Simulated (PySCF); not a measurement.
**triplet C2H5N at 6 levels**

Wanted: a comparison of 6 runs (U-r2SCAN/def2-SVPD, U-revPBE/def2-SVPD, UM06-L/def2-SVPD, UPBE/def2-SVPD, USVWN5/def2-SVPD, UCCSD(T)/def2-SVPD) of triplet C2H5N. The job is set up through a Python script.

The calculation is run with PySCF 2.14.0.

1 further run of the same task is left out (set aside as unsound or not needed).

### Step 1. The molecule

C2H5N: 8 atoms, total charge 0, spin state triplet. SMILES of the parent species: `C1CN1`. The coordinates come from a PBE0-D4/def2-TZVP relaxation. That shape belongs to the parent species and isn't relaxed for this state.

Bond lengths: C1–C2 1.474 Å, C1–N3 1.458 Å, C2–N3 1.458 Å, C1–H4 1.085 Å, C1–H5 1.084 Å, C2–H6 1.084 Å, C2–H7 1.085 Å, N3–H8 1.013 Å. Some angles: C1–C2–N3 59.6°, C2–C1–N3 59.6°, C1–N3–C2 60.7°, C1–C2–H6 119.8°, C1–C2–H7 117.8°, N3–C2–H6 114.9°, N3–C2–H7 118.8°, C2–C1–H4 117.8°, C2–C1–H5 119.8°, N3–C1–H4 118.8°.

### Step 2. A single-point energy at U-r2SCAN/def2-SVPD (run 1)

The input, calc.py:

```python
from pyscf import gto, dft

mol = gto.M(
    atom='''
C   -0.441950   0.372860  -0.526630
C    0.701820   0.041300   0.342680
N   -0.646410  -0.379240   0.705850
H   -0.523890  -0.146250  -1.476300
H   -0.850360   1.377350  -0.521460
H    1.130680   0.803020   0.984310
H    1.406100  -0.705720  -0.009460
H   -0.775990  -1.363310   0.501020
''',
    max_memory=1860,
    basis='def2-svpd',
    verbose=3,
    spin=2,
)

ks = dft.UKS(mol)
ks.xc = 'r2scan'
ks.conv_tol = 1e-10
ks.grids.level = 5
ks.kernel()
if not ks.converged:
    ks = ks.newton().run(ks.mo_coeff, ks.mo_occ)

energy = ks.e_tot
print(f'total energy: {energy:.8f} hartree')
```

The run is started by

```console
$ OMP_NUM_THREADS=1 python calc.py
```

Log:

```text
WARN: HOMO 0.00850999968618948 >= LUMO -0.309578005980782

WARN: HOMO -0.038246778824746 >= LUMO -0.295901319840856

WARN: HOMO -0.0298408161353692 >= LUMO -0.265971271546987

WARN: HOMO -0.0375981173366653 >= LUMO -0.267367708639121

WARN: HOMO -0.0356704277741682 >= LUMO -0.265042495367943

WARN: HOMO -0.0363077149885225 >= LUMO -0.2635931823897

WARN: HOMO -0.0358845090671824 >= LUMO -0.262664473446297

WARN: HOMO -0.0360065682383013 >= LUMO -0.26284427035674

WARN: HOMO -0.0359628937479668 >= LUMO -0.26266458053927

WARN: HOMO -0.0359425449170399 >= LUMO -0.262656464146076

WARN: HOMO -0.0359427198666742 >= LUMO -0.262655754949465

WARN: HOMO -0.035942091957228 >= LUMO -0.262654984736029

WARN: HOMO -0.0359412075187433 >= LUMO -0.262654640161753

WARN: HOMO -0.0359411049698104 >= LUMO -0.262654752558991

converged SCF energy = -133.510664342527  <S^2> = 2.0050171  2S+1 = 3.0033429
total energy: -133.51066434 hartree
```

Wall time 2.1 min (1 thread of Arm Neoverse N1, shared host); peak memory 0.57 GiB.

### Step 3. The energy at U-revPBE/def2-SVPD (run 2)

The input, run.py:

```python
from pyscf import gto, dft

system = gto.M(
    atom='''
C     -0.441950     0.372860    -0.526630
C      0.701820     0.041300     0.342680
N     -0.646410    -0.379240     0.705850
H     -0.523890    -0.146250    -1.476300
H     -0.850360     1.377350    -0.521460
H      1.130680     0.803020     0.984310
H      1.406100    -0.705720    -0.009460
H     -0.775990    -1.363310     0.501020
''',
    basis='def2-svpd',
    charge=0,
    spin=2,
    verbose=4,
    max_memory=1860,
)

myscf = dft.UKS(system, xc='revpbe')
myscf.grids.level = 5
myscf.conv_tol = 1e-10
myscf.kernel()
if not myscf.converged:
    myscf = myscf.newton().run(myscf.mo_coeff, myscf.mo_occ)

energy = myscf.e_tot
print(f'total energy: {energy:.8f} hartree')
```

The run is started by

```console
$ OMP_NUM_THREADS=1 python run.py
```

Log:

```text
PySCF version 2.14.0

[... 59 lines left out ...]
[... the frontier-level lines of each cycle are left out ...]
[... 5 lines left out ...]
[... 5 lines left out ...]
[... 5 lines left out ...]
[... 5 lines left out ...]
[... 5 lines left out ...]
[... 5 lines left out ...]
[... 5 lines left out ...]
[... 5 lines left out ...]

cycle= 9 E= -133.564038810348  delta_E= -4.74e-08  |g|= 0.000127  |ddm|= 0.0183


cycle= 10 E= -133.564038825755  delta_E= -1.54e-08  |g|= 2.5e-05  |ddm|= 0.00671


cycle= 11 E= -133.564038826229  delta_E= -4.74e-10  |g|= 8.95e-06  |ddm|= 0.000578


cycle= 12 E= -133.564038826248  delta_E= -1.85e-11  |g|= 7.61e-06  |ddm|= 0.000273


Extra cycle  E= -133.564038826145  delta_E= 1.03e-10  |g|= 1.51e-05  |ddm|= 0.000385
converged SCF energy = -133.564038826145  <S^2> = 2.0023779  2S+1 = 3.0015849
total energy: -133.56403883 hartree
```

It took 48 s on 1 thread of Arm Neoverse N1, shared host; peak memory 0.52 GiB.

Runs 3 to 5 aren't shown in full; the table further down has their settings and results.

### Step 4. The energy at UCCSD(T)/def2-SVPD (run 6)

The input, calc.py:

```python
from pyscf import gto, cc

mol = gto.Mole()
mol.atom = '''
C     -0.835164     0.704603    -0.995186
C      1.326248     0.078046     0.647571
N     -1.221538    -0.716660     1.333863
H     -0.990009    -0.276372    -2.789803
H     -1.606948     2.602814    -0.985417
H      2.136676     1.517488     1.860076
H      2.657144    -1.333618    -0.017877
H     -1.466409    -2.576283     0.946791
'''
mol.basis = 'def2-svpd'
mol.unit = 'bohr'
mol.spin = 2
mol.max_memory = 1860
mol.verbose = 3
mol.charge = 0
mol.build()

mf = mol.UHF()
mf.conv_tol = 1e-10
mf.kernel()
if not mf.converged:
    mf = mf.newton().run(mf.mo_coeff, mf.mo_occ)

mycc = cc.CCSD(mf, frozen=3)
mycc.kernel()
e_t = mycc.ccsd_t()
energy = mycc.e_tot + e_t
print('Final energy', energy)
```

The run is started by

```console
$ OMP_NUM_THREADS=1 python calc.py
```

Log:

```text
WARN: HOMO 0.0845242548724277 >= LUMO -0.269153735501768

WARN: HOMO -0.096950075422519 >= LUMO -0.206625238717455

WARN: HOMO -0.0827464113323715 >= LUMO -0.0910082400974819

converged SCF energy = -132.720401822404  <S^2> = 2.0120313  2S+1 = 3.0080102
E(UCCSD) = -133.1991735460963  E_corr = -0.4787717236924103
UCCSD(T) correction = -0.0181238740375945
Final energy -133.2172974201339
```

It took 6.3 min on 1 thread of Arm Neoverse N1, shared host; peak memory 3.9 GiB.

### Step 5. The series

```csv
run,level,integration grid,frozen core orbitals,energy (Eh),dipole moment (D) of the reference,HOMO energy (eV),⟨S²⟩,wall time
1,U-r2SCAN/def2-SVPD,5,–,-133.510664,3.66,-0.98,2.005,2.1 min
2,U-revPBE/def2-SVPD,5,–,-133.564039,3.11,-0.94,2.002,48 s
3,UM06-L/def2-SVPD,5,–,-133.564194,4.41,-0.52,2.005,2.4 min
4,UPBE/def2-SVPD,5,–,-133.426223,2.92,-1.00,2.002,48 s
5,USVWN5/def2-SVPD,5,–,-132.406384,2.57,-1.09,2.002,34 s
6,UCCSD(T)/def2-SVPD,–,3,-133.217297,4.77,-2.66,2.012,6.3 min
```

### Step 6. What came out

```
                                                         quantity          value
                                              run 6: total energy  -133.21730 Eh
                      run 6: dipole moment (Hartree–Fock density)         4.77 D
run 6: HOMO energy (Hartree–Fock orbitals) (highest over α and β)       -2.66 eV
 run 6: LUMO energy (Hartree–Fock orbitals) (lowest over α and β)       -0.77 eV
               run 6: correlation energy (3 core orbitals frozen)     -496.9 mEh
                                            run 6: (T) correction     -18.12 mEh
                         run 6: ⟨S²⟩ of the reference determinant          2.012
                                             run 6: T1 diagnostic          0.029
```

What this shows: Over runs 1, 2, 3, 4, 5 the dipole moment (its size) runs from 2.57 D (USVWN5/def2-SVPD) to 4.41 D (UM06-L/def2-SVPD). Totals of different functionals can't be ranked against each other. All runs together took 13 min, the longest 6.3 min.
